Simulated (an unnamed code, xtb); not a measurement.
PBE against CCSD(T) for [ammonia]+, multiplicity 2. Each level is taken at its own relaxed geometries (xtb for GFN1-xTB; the unnamed code for the rest; where no basis is named, def2-TZVP; correlated levels with the program's default frozen cores; DFT functionals carry a dispersion term only where D3 is named; B3LYP without a tag has the VWN-RPA local term).

The structure compared is the lowest at CCSD(T) among those that both levels reach and that pass the checks made (modes over 15 cm⁻¹, clear bonding, no singlet with degenerate open orbitals and, where defined, T1 under 0.022 for singlets or 0.03 for open shells and <S²> within 0.1 of the pure value). Its geometry at PBE:

```xyz
4

N      0.0000     0.0000     0.0000
H     -0.6358    -0.8139    -0.0093
H     -0.3870     0.9575     0.0147
H      1.0228    -0.1436    -0.0054
```
Charge +1, spin multiplicity 2.

```json
[
 {"quantity": "mean N–H bond (Å)", "GFN1-xTB": "1.019", "BLYP/6-31G*": "1.037", "B3LYP/6-31G*": "1.029", "HF": "1.011", "PBE": "1.033", "r2SCAN0": "1.019", "MP2": "1.022", "CCSD(T)": "…"},
 {"quantity": "highest mode (cm⁻¹)", "GFN1-xTB": "3436", "BLYP/6-31G*": "3443", "B3LYP/6-31G*": "3543", "HF": "3711", "PBE": "3440", "r2SCAN0": "3593", "MP2": "3574", "CCSD(T)": "…"},
 {"quantity": "harmonic zero-point energy (kcal/mol)", "GFN1-xTB": "19.38", "BLYP/6-31G*": "20.07", "B3LYP/6-31G*": "20.63", "HF": "21.64", "PBE": "19.97", "r2SCAN0": "20.87", "MP2": "20.73", "CCSD(T)": "…"}
]
```

**Question.** Estimate the withheld CCSD(T) values from the levels shown.

**Answer.** 
- mean N–H bond (Å), CCSD(T): 1.026
- highest mode (cm⁻¹), CCSD(T): 3522
- harmonic zero-point energy (kcal/mol), CCSD(T): 20.50

PBE − CCSD(T): mean N–H bond (Å) +0.007; highest mode (cm⁻¹) -81; harmonic zero-point energy (kcal/mol) -0.53.

The ab initio and DFT runs are unrestricted. Only some starts were tried; other isomers or loose complexes may lie lower. Modes are matched by rank, not by symmetry. 

CCSD(T) is a level with limits of its own, so these are differences from it and not errors. Differences are taken before rounding.
Like structures have the same bonds, angles within 12° and torsions within 30°; open shells and d-metal species must also agree within 0.045 Å and 12 % in the top mode, and such a diatomic may not be both longer by over 0.015 Å and stiffer by over 3 % at one level, to screen out the grossest mismatches of electronic state.
GFN1-xTB: This xTB method has no spin polarisation; the multiplicity only sets the occupations.
Bonds are judged by distance (1.2 times the sum of covalent radii, 1.32 for bridging hydrogen, 1.5 where pieces are held stiffly; atoms across a flat four-ring of two O, N, S or halogen bridges, and doubly bridged s-block atoms, are not joined).
